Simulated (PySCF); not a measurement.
Electric field gradients and quadrupole coupling constants

Species: C3H7S (charge -1).
Atom-mapped SMILES: `[CH3:1][CH:2]([CH3:3])[S-:4]` (hydrogens: H5, H6, H7 on C1; H8 on C2; H9, H10, H11 on C3)

Structure used (PBE0-D3(BJ)/def2-SVP), in Å, numbered top down from 1:
```xyz
11
C3H7S angstrom
C     -1.1506   -0.5550    0.0518
C     -0.1197    0.5471   -0.1903
C      1.2939   -0.0101   -0.0267
S     -0.4021    1.9732    0.8978
H     -1.0824   -0.8879    1.1022
H     -1.0175   -1.4361   -0.6141
H     -2.1652   -0.1511   -0.0888
H     -0.2224    0.8547   -1.2549
H      1.4401   -0.3175    1.0233
H      1.5039   -0.8790   -0.6887
H      2.0309    0.7816   -0.2326
```

Field gradients from the PBE0/pcSseg-1 density (PySCF, non-relativistic), principal values in atomic units, ordered |Vxx| ≤ |Vyy| ≤ |Vzz|:

```tsv
atom	Vxx	Vyy	Vzz
S4	-1.4264	-1.4636	2.8899
```

Find the asymmetry η = (Vxx − Vyy)/Vzz and the couplings χ = eQV/h (234.96 MHz × Q in barn × V in au), with Q(33S) = −0.0678 b.

| atom | environment | nucleus | η | χzz (MHz) | χxx (MHz) | χyy (MHz) |
| --- | --- | --- | --- | --- | --- | --- |
| S4 | thiolate sulfur | 33S | 0.01 | -46.04 | 22.72 | 23.32 |

The gradient is axial or nearly so (η below 0.05) at S4. 

What is Vzz at S4 in SI units (1 au = 9.71736 × 10²¹ V/m²)?

2.8899 au = 28.083 × 10²¹ V/m².

Were the hydrogens deuterons (Q(2H) = 0.00286 b), χzz would run from 188 kHz (H8) to 200 kHz (H11 and H7).

Isolated species at its PBE0-D3(BJ)/def2-SVP geometry, gas phase. The pcSseg-1 basis has no diffuse functions, a weakness for an anion. The HOMO energy is positive at this level (+0.52 eV), so the outermost electrons may be held by the finite basis alone. These gradients aren't converged with respect to the basis.

Cost: the PBE0/pcSseg-1 NMR shielding run behind this (11 atoms in its input) took 14 s on one thread of Intel Xeon Platinum 8175M, with a peak memory of 0.52 GiB. The host was shared with other jobs, which can slow a run.
